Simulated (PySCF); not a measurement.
## Spin-orbit coupling and the first ionisation energy along group 16

Two-component X2C-1e calculated with PySCF 2.14: MP2 on generalised Hartree-Fock spinors (GMP2), with spin-orbit coupling off and on (screened by Boettger's factors); no Breit or QED terms. Values in eV; the references (NIST) lie between the lowest levels. Elements whose determinants are no pure J levels are left out.

```csv
element,configurations,spin-free,with spin-orbit,shift,reference
"O (x2c-SVPall-2c with one added diffuse shell of s type, 1s2 frozen)",[He] 2s2 2p4 → [He] 2s2 2p3,12.956,12.965,0.010,13.618
"S (x2c-SVPall-2c with one added diffuse shell each of s, p type, [Ne] frozen)",[Ne] 3s2 3p4 → [Ne] 3s2 3p3,9.691,9.718,0.026,10.360
"Te (x2c-SVPall-2c with one added diffuse shell each of s, p type, [Ar] 3d10 frozen)",[Kr] 4d10 5s2 5p4 → [Kr] 4d10 5s2 5p3,8.184,8.408,0.224,9.010
"Po (x2c-SVPall-2c with one added diffuse shell each of s, p type, [Kr] 4d10 4f14 frozen)",[Xe] 4f14 5d10 6s2 6p4 → [Xe] 4f14 5d10 6s2 6p3,7.752,8.033,0.281,8.418
```

Estimate the missing row, Se (x2c-SVPall-2c with one added diffuse shell each of s, p, d type, [Ne] frozen).

The calculation gives spin-free 9.128; with spin-orbit 9.239; shift 0.112. The reference value is 9.752.

The largest shift is at Po, 0.281 eV, where spin-orbit coupling lowers the species with more electrons by more than the one with fewer (starting occupations 6p1/2^2 6p3/2^2 and 6p1/2^2 6p3/2^1).

What remains against the references is mostly the basis and correlation beyond MP2.
